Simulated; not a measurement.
# Molecular dynamics of BH3O

Input:

```yaml
crystal:
  periodic: [false, false, false]
  atoms:
    - { symbol: B, position_ang: [-0.018718, -0.023282, 0.007461] }
    - { symbol: O, position_ang: [0.006726, -0.115181, 1.359825] }
    - { symbol: H, position_ang: [-0.884628, -0.177396, 1.7494] }
    - { symbol: H, position_ang: [1.063004, 0.05759, -0.543392] }
    - { symbol: H, position_ang: [-1.075884, -0.023131, -0.606194] }
basis:
  gaussian: { orbitals: def2-SVP }
hamiltonian:
  xc: pbe
md:
  timestep: 0.5
  n_steps: 100
  ensemble: nvt_nose_hoover
  temperature: 500.0
  initial_velocities: maxwell_boltzmann
  seed: 692619
  nose_hoover: { tau: 1.0, chain_length: 1 }
```

Command:

```bash
$ dft run input.yaml --threads 1 --pin off --max-ram 2048MiB --backend cpu --events-out ev --progress --plain --runs-dir out
```

It starts from a relaxed structure.

Output, in part (one step line in 2, the closing report, with atoms numbered from 0):

```
md step     0: t =     0.00 fs  T =   500.0 K  F+E_penalty+E_count = -2767.29732457 eV  E_kin = 0.193890 eV  conserved = -2767.10343457 eV  (21 SCF iters)
md step     2: t =     1.00 fs  T =   461.8 K  F+E_penalty+E_count = -2767.27938026 eV  E_kin = 0.179096 eV  conserved = -2767.10325268 eV  (25 SCF iters)
md step     4: t =     2.00 fs  T =   419.2 K  F+E_penalty+E_count = -2767.23374308 eV  E_kin = 0.162561 eV  conserved = -2767.10285262 eV  (25 SCF iters)
md step     6: t =     3.00 fs  T =   463.7 K  F+E_penalty+E_count = -2767.17236578 eV  E_kin = 0.179818 eV  conserved = -2767.10249004 eV  (26 SCF iters)
md step     8: t =     4.00 fs  T =   572.6 K  F+E_penalty+E_count = -2767.09726793 eV  E_kin = 0.222056 eV  conserved = -2767.10219724 eV  (26 SCF iters)
md step    10: t =     5.00 fs  T =   551.8 K  F+E_penalty+E_count = -2767.01261053 eV  E_kin = 0.213971 eV  conserved = -2767.10185527 eV  (26 SCF iters)
md step    12: t =     6.00 fs  T =   441.2 K  F+E_penalty+E_count = -2766.93896029 eV  E_kin = 0.171100 eV  conserved = -2767.10157942 eV  (26 SCF iters)
md step    14: t =     7.00 fs  T =   461.5 K  F+E_penalty+E_count = -2766.88853790 eV  E_kin = 0.178970 eV  conserved = -2767.10157936 eV  (26 SCF iters)
md step    16: t =     8.00 fs  T =   592.4 K  F+E_penalty+E_count = -2766.84786842 eV  E_kin = 0.229734 eV  conserved = -2767.10179219 eV  (23 SCF iters)
md step    18: t =     9.00 fs  T =   534.9 K  F+E_penalty+E_count = -2766.78957325 eV  E_kin = 0.207432 eV  conserved = -2767.10155628 eV  (26 SCF iters)
md step    20: t =    10.00 fs  T =   398.2 K  F+E_penalty+E_count = -2766.72876108 eV  E_kin = 0.154431 eV  conserved = -2767.10041336 eV  (26 SCF iters)
md step    22: t =    11.00 fs  T =   556.2 K  F+E_penalty+E_count = -2766.72900614 eV  E_kin = 0.215691 eV  conserved = -2767.09961035 eV  (26 SCF iters)
md step    24: t =    12.00 fs  T =   818.6 K  F+E_penalty+E_count = -2766.83161821 eV  E_kin = 0.317440 eV  conserved = -2767.10070341 eV  (26 SCF iters)
md step    26: t =    13.00 fs  T =   475.9 K  F+E_penalty+E_count = -2766.94622277 eV  E_kin = 0.184531 eV  conserved = -2767.10223499 eV  (26 SCF iters)
md step    28: t =    14.00 fs  T =   287.6 K  F+E_penalty+E_count = -2767.01122149 eV  E_kin = 0.111541 eV  conserved = -2767.10289630 eV  (26 SCF iters)
md step    30: t =    15.00 fs  T =   336.5 K  F+E_penalty+E_count = -2767.05127137 eV  E_kin = 0.130486 eV  conserved = -2767.10307522 eV  (26 SCF iters)
md step    32: t =    16.00 fs  T =   586.6 K  F+E_penalty+E_count = -2767.07936352 eV  E_kin = 0.227490 eV  conserved = -2767.10297337 eV  (26 SCF iters)
md step    34: t =    17.00 fs  T =   675.1 K  F+E_penalty+E_count = -2767.09177706 eV  E_kin = 0.261785 eV  conserved = -2767.10268445 eV  (24 SCF iters)
md step    36: t =    18.00 fs  T =   431.6 K  F+E_penalty+E_count = -2767.09766494 eV  E_kin = 0.167364 eV  conserved = -2767.10248189 eV  (27 SCF iters)
md step    38: t =    19.00 fs  T =   373.2 K  F+E_penalty+E_count = -2767.11729028 eV  E_kin = 0.144711 eV  conserved = -2767.10250253 eV  (27 SCF iters)
md step    40: t =    20.00 fs  T =   541.6 K  F+E_penalty+E_count = -2767.15621499 eV  E_kin = 0.210008 eV  conserved = -2767.10272942 eV  (25 SCF iters)
md step    42: t =    21.00 fs  T =   648.6 K  F+E_penalty+E_count = -2767.20140487 eV  E_kin = 0.251520 eV  conserved = -2767.10309503 eV  (24 SCF iters)
md step    44: t =    22.00 fs  T =   449.9 K  F+E_penalty+E_count = -2767.22584676 eV  E_kin = 0.174469 eV  conserved = -2767.10337511 eV  (25 SCF iters)
md step    46: t =    23.00 fs  T =   331.8 K  F+E_penalty+E_count = -2767.22718355 eV  E_kin = 0.128668 eV  conserved = -2767.10342856 eV  (24 SCF iters)
md step    48: t =    24.00 fs  T =   403.0 K  F+E_penalty+E_count = -2767.21247701 eV  E_kin = 0.156265 eV  conserved = -2767.10325273 eV  (24 SCF iters)
md step    50: t =    25.00 fs  T =   643.9 K  F+E_penalty+E_count = -2767.18084513 eV  E_kin = 0.249691 eV  conserved = -2767.10283931 eV  (24 SCF iters)
md step    52: t =    26.00 fs  T =   637.9 K  F+E_penalty+E_count = -2767.14107576 eV  E_kin = 0.247364 eV  conserved = -2767.10246102 eV  (24 SCF iters)
md step    54: t =    27.00 fs  T =   411.9 K  F+E_penalty+E_count = -2767.12031741 eV  E_kin = 0.159728 eV  conserved = -2767.10256766 eV  (22 SCF iters)
md step    56: t =    28.00 fs  T =   381.7 K  F+E_penalty+E_count = -2767.11803892 eV  E_kin = 0.148011 eV  conserved = -2767.10291113 eV  (24 SCF iters)
md step    58: t =    29.00 fs  T =   527.2 K  F+E_penalty+E_count = -2767.11257166 eV  E_kin = 0.204452 eV  conserved = -2767.10301128 eV  (24 SCF iters)
md step    60: t =    30.00 fs  T =   606.4 K  F+E_penalty+E_count = -2767.08303750 eV  E_kin = 0.235163 eV  conserved = -2767.10263609 eV  (24 SCF iters)
md step    62: t =    31.00 fs  T =   460.6 K  F+E_penalty+E_count = -2767.03953648 eV  E_kin = 0.178603 eV  conserved = -2767.10220529 eV  (24 SCF iters)
md step    64: t =    32.00 fs  T =   402.8 K  F+E_penalty+E_count = -2767.00936730 eV  E_kin = 0.156210 eV  conserved = -2767.10201321 eV  (24 SCF iters)
md step    66: t =    33.00 fs  T =   552.6 K  F+E_penalty+E_count = -2767.00123398 eV  E_kin = 0.214303 eV  conserved = -2767.10199183 eV  (24 SCF iters)
md step    68: t =    34.00 fs  T =   672.3 K  F+E_penalty+E_count = -2767.01207871 eV  E_kin = 0.260715 eV  conserved = -2767.10207410 eV  (25 SCF iters)
md step    70: t =    35.00 fs  T =   486.6 K  F+E_penalty+E_count = -2767.03248069 eV  E_kin = 0.188674 eV  conserved = -2767.10228173 eV  (24 SCF iters)
md step    72: t =    36.00 fs  T =   378.2 K  F+E_penalty+E_count = -2767.05620949 eV  E_kin = 0.146675 eV  conserved = -2767.10262615 eV  (25 SCF iters)
md step    74: t =    37.00 fs  T =   441.0 K  F+E_penalty+E_count = -2767.07522612 eV  E_kin = 0.171030 eV  conserved = -2767.10295929 eV  (25 SCF iters)
md step    76: t =    38.00 fs  T =   557.6 K  F+E_penalty+E_count = -2767.07220339 eV  E_kin = 0.216224 eV  conserved = -2767.10293009 eV  (25 SCF iters)
md step    78: t =    39.00 fs  T =   522.0 K  F+E_penalty+E_count = -2767.04031196 eV  E_kin = 0.202409 eV  conserved = -2767.10224911 eV  (25 SCF iters)
md step    80: t =    40.00 fs  T =   462.0 K  F+E_penalty+E_count = -2767.01679779 eV  E_kin = 0.179145 eV  conserved = -2767.10161751 eV  (25 SCF iters)
md step    82: t =    41.00 fs  T =   557.5 K  F+E_penalty+E_count = -2767.03724841 eV  E_kin = 0.216183 eV  conserved = -2767.10189684 eV  (24 SCF iters)
md step    84: t =    42.00 fs  T =   599.8 K  F+E_penalty+E_count = -2767.08516672 eV  E_kin = 0.232586 eV  conserved = -2767.10261087 eV  (24 SCF iters)
md step    86: t =    43.00 fs  T =   450.1 K  F+E_penalty+E_count = -2767.11963567 eV  E_kin = 0.174532 eV  conserved = -2767.10290124 eV  (24 SCF iters)
md step    88: t =    44.00 fs  T =   380.0 K  F+E_penalty+E_count = -2767.13771810 eV  E_kin = 0.147367 eV  conserved = -2767.10290594 eV  (24 SCF iters)
md step    90: t =    45.00 fs  T =   473.4 K  F+E_penalty+E_count = -2767.15052520 eV  E_kin = 0.183569 eV  conserved = -2767.10287640 eV  (25 SCF iters)
md step    92: t =    46.00 fs  T =   614.5 K  F+E_penalty+E_count = -2767.15831544 eV  E_kin = 0.238304 eV  conserved = -2767.10278418 eV  (24 SCF iters)
md step    94: t =    47.00 fs  T =   535.1 K  F+E_penalty+E_count = -2767.15992274 eV  E_kin = 0.207510 eV  conserved = -2767.10257949 eV  (25 SCF iters)
md step    96: t =    48.00 fs  T =   421.7 K  F+E_penalty+E_count = -2767.16716771 eV  E_kin = 0.163539 eV  conserved = -2767.10249422 eV  (25 SCF iters)
md step    98: t =    49.00 fs  T =   463.8 K  F+E_penalty+E_count = -2767.18725901 eV  E_kin = 0.179865 eV  conserved = -2767.10268828 eV  (25 SCF iters)
md step   100: t =    50.00 fs  T =   571.2 K  F+E_penalty+E_count = -2767.21054457 eV  E_kin = 0.221494 eV  conserved = -2767.10305896 eV  (24 SCF iters)
Total energy: -2767.21057120 eV, -101.6931128088 hartree
Atom 0 at    -0.030012    -0.029593    -0.010045 Å, force     0.059978     0.193230     0.666709 eV/Å
Atom 1 at     0.007113    -0.112695     1.363906 Å, force     0.202033    -0.009347    -0.669061 eV/Å
Atom 2 at    -0.808274    -0.185171     1.892746 Å, force    -0.195237     0.016499    -0.432666 eV/Å
Atom 3 at     1.114677     0.076910    -0.487279 Å, force    -0.627700    -0.108586    -0.010393 eV/Å
Atom 4 at    -1.088934    -0.006442    -0.682698 Å, force     0.560927    -0.091795     0.445411 eV/Å
Dipole moment:    -0.313640    -0.036041     0.224353 e Å
```

The run went to its last step. The conserved energy stayed within 0.77 meV per atom of its start (net change 0.075 meV per atom), so the integration is sound. A run of 0.05 ps of so small a system gives no equilibrium averages.

The same pairs are bonded in the first frame and the last. Pairs count as bonded within 1.25 times the sum of covalent radii (0.12 Å more for H–H).

Last frame:

```xyz
5
Properties=species:S:1:pos:R:3
B -0.030 -0.030 -0.010
O 0.007 -0.113 1.364
H -0.808 -0.185 1.893
H 1.115 0.077 -0.487
H -1.089 -0.006 -0.683
```

Time of the run: 45 s on 1 thread of Arm Neoverse V2 (shared host), peak memory 0.08 GiB.
